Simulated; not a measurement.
Program: an electronic-structure code.

Input:

```yaml
crystal:
  periodic: [false, false, false]
  atoms:
    - { symbol: B, position_ang: [0.0, 0.0, 0.0] }
    - { symbol: H, position_ang: [0.0, 0.0, 1.54] }
    - { symbol: H, position_ang: [1.0305, 0.0, -0.595] }
    - { symbol: H, position_ang: [-1.0305, 0.0, -0.595] }
    - { symbol: S, position_ang: [0.0915, -2.0763, 0.6906] }
    - { symbol: H, position_ang: [-0.666, -2.8867, -0.1635] }
    - { symbol: H, position_ang: [0.0385, -0.8742, 1.6662] }
basis:
  gaussian: { orbitals: def2-SVP }
hamiltonian:
  xc: b3lyp
neb:
  order_check: false
  images: 9
  f_tol: 0.05
  max_iterations: 8
  final_atoms:
    - { symbol: B, position_ang: [0.0, 0.0, 0.0] }
    - { symbol: H, position_ang: [0.0, 0.0, 1.54] }
    - { symbol: H, position_ang: [1.0305, 0.0, -0.595] }
    - { symbol: H, position_ang: [-1.0305, 0.0, -0.595] }
    - { symbol: S, position_ang: [0.0915, -2.0763, 0.6906] }
    - { symbol: H, position_ang: [-0.666, -2.8867, -0.1635] }
  initial_path: idpp
```

Command:

```bash
$ dft run input.yaml --threads 1 --pin off --max-ram 2048MiB --backend cpu --events-out ev --progress --plain --runs-dir out
```

Problem. What happens when this is run?

Solution. The input was rejected before any iteration.

```
Error: invalid value for `neb.final_atoms`: lists 6 atoms but crystal.atoms has 7 — the final endpoint must contain the same atoms in the same order
```

The B3LYP/def2-SVP path search behind this (7 atoms in its input) lasted 0.02 s of wall time on one thread of Arm Neoverse V2. The host was shared, so the time is rough. The program was a development build.
